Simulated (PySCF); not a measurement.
# B3LYP/STO-6G run of AlH2ClF− (SMILES [F][AlH2-][Cl])

What is the vertical ionisation energy of AlH2ClF− at B3LYP/STO-6G? 

The results are computed with PySCF 2.14.0.

5 further runs of the same task are left out: 5 set aside as unsound or not needed.

**1. The system as given**

AlH2ClF−: 5 atoms, total charge -1, spin state singlet. SMILES: `[F][AlH2-][Cl]`. The shape comes from GFN2-xTB, which is rough for such elements, and wasn't checked as a minimum.

Bond lengths: F1–Al2 1.693 Å, Al2–Cl3 2.112 Å, Al2–H4 1.585 Å, Al2–H5 1.585 Å. Angles: F1–Al2–Cl3 110.6°, F1–Al2–H4 109.3°, F1–Al2–H5 109.3°, Cl3–Al2–H4 107.1°, Cl3–Al2–H5 107.2°, H4–Al2–H5 113.5°.

**2. The energy at B3LYP/STO-6G**

calc.py reads:

```python
from pyscf import gto, dft

mol = gto.M(
    atom='''
F       -1.193270       0.114160       1.228710
Al      -0.086940       0.062310      -0.052380
Cl       1.653880      -0.992940       0.511330
H       -0.732650      -0.721820      -1.269020
H        0.358980       1.538300      -0.418630
''',
    basis='sto-6g',
    max_memory=1860,
    spin=0,
    charge=-1,
    verbose=3,
)

ks = dft.RKS(mol, xc='b3lyp')
ks.conv_tol = 1e-10
ks.grids.level = 5
ks.kernel()
if not ks.converged:
    ks = ks.newton().run(ks.mo_coeff, ks.mo_occ)

e_final = ks.e_tot
print('Final energy', e_final)
```

Command:

```console
$ OMP_NUM_THREADS=1 python calc.py
```

Log:

```text
converged SCF energy = -800.679169052297
Final energy -800.6791690522971
```

Wall time 4.2 s (1 thread of Arm Neoverse V2, shared host); peak memory 0.22 GiB.

**3. Doublet neutral AlH2ClF, same level**

calc.py reads:

```python
from pyscf import gto, dft

mol = gto.M(
    atom='''
F     -2.254953     0.215731     2.321925
Al    -0.164293     0.117749    -0.098984
Cl     3.125380    -1.876385     0.966274
H     -1.384508    -1.364042    -2.398100
H      0.678374     2.906966    -0.791096
''',
    verbose=3,
    spin=1,
    max_memory=1860,
    unit='bohr',
    basis='sto-6g',
)

mf = dft.UKS(mol)
mf.xc = 'b3lyp'
mf.grids.level = 5
mf.conv_tol = 1e-10
mf.kernel()
if not mf.converged:
    mf = mf.newton().run(mf.mo_coeff, mf.mo_occ)

e_tot = mf.e_tot
print('E = %.10f Eh' % e_tot)
```

Command:

```console
$ OMP_NUM_THREADS=1 python calc.py
```

Log:

```text
WARN: HOMO -0.33907553052263 >= LUMO -0.339075530522629

converged SCF energy = -800.652176688415  <S^2> = 0.75670151  2S+1 = 2.0066903
E = -800.6521766884 Eh
```

It took 8.1 s on 1 thread of Arm Neoverse V2, shared host; peak memory 0.23 GiB.

**4. Summary of results**

At B3LYP/STO-6G:

| quantity | value |
| --- | --- |
| singlet AlH2ClF−: total energy | -800.67917 Eh |
| singlet AlH2ClF−: HOMO energy | 3.07 eV |
| singlet AlH2ClF−: LUMO energy | 14.69 eV |
| singlet AlH2ClF−: HOMO–LUMO gap (to an unbound level, set by the basis) | 11.61 eV |
| doublet neutral AlH2ClF: total energy | -800.65218 Eh |
| doublet neutral AlH2ClF: dipole moment | 2.89 D |
| doublet neutral AlH2ClF: HOMO energy (highest over α and β) | -5.77 eV |
| doublet neutral AlH2ClF: LUMO energy (lowest over α and β) | -4.05 eV |
| doublet neutral AlH2ClF: ⟨S²⟩ | 0.757 |
| vertical detachment energy (to the doublet neutral) | 0.734 eV |

The vertical ionisation energy comes to 0.73 eV (70.9 kJ/mol). −ε(HOMO) before ionisation, -3.07 eV, is 3.81 eV below this ionisation energy. In a minimal basis such a difference can be off by several eV, whatever the method. Mulliken charges (singlet AlH2ClF−) run from -0.63 on Cl3 to +0.75 on Al2. The HOMO (singlet AlH2ClF−) lies at positive energy, 3.07 eV; only total energies tell whether the electron is bound. Mulliken charges (doublet neutral AlH2ClF) run from -0.41 on Cl3 to +0.86 on Al2; they depend strongly on the basis.
